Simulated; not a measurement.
Calculated with an electronic-structure code (gas phase, PBE0-D4/def2-TZVP geometries, no zero-point term in ΔE). CBS: MP2 limit from def2 TZ/QZ plus the TZ coupled-cluster correction, frozen cores. DFT in def2-TZVPP. B3LYP here is the variant with VWN-RPA as its local correlation; programs differ in this. One conformer a species, not always the lowest.

Consider the substitution at a C–N bond: `NCNCN` + ethanol → `CCOCN` + `NCN`.

```tsv
level	ΔE (kcal/mol)	difference from CCSD(T)/CBS
PBE-D4	-1.9	-0.5
r2SCAN-D4	-2.5	-1.1
B3LYP-D4	-2.4	-1.0
B2PLYP	-2.3	-0.9
PBE	-2.1	-0.7
r2SCAN	-2.5	-1.1
B3LYP	-2.7	-1.3
HF/def2-TZVPP	-2.9	-1.5
MP2/def2-TZVPP	-1.3	0.1
SCS-MP2/def2-TZVPP	-1.6	-0.2
CCSD/def2-TZVPP	-1.6	-0.2
CCSD(T)/def2-TZVPP	-1.6	-0.2
HF/def2-QZVPP	-2.9	-1.5
MP2/def2-QZVPP	-1.2	0.2
SCS-MP2/def2-QZVPP	-1.5	-0.1
MP2/CBS(def2)	-1.1	0.3
CCSD(T)/CBS	-1.4	0
```

Largest T1 diagnostic among the species: 0.010.

In def2-TZVPP, CCSD(T) changes the Hartree–Fock value by +1.4 kcal/mol (the triples alone add +0.1 kcal/mol) and MP2 changes it by +1.7 kcal/mol.

CCSD(T)/CBS has its own doubt, a few kJ/mol and more with outer-core shells, so smaller differences from it don't rank the levels.

Wall-clock times of runs on species here (9 to 14 atoms): PBE-D4/def2-TZVPP single point (4 runs), 1.9 to 3 s each; CCSD(T)/def2-TZVPP single point (4 runs), 30 s to 5 min each. They ran on 2 to 4 threads of Arm Neoverse V1 (where recorded). Some hosts were shared with other jobs. The program was a development build.
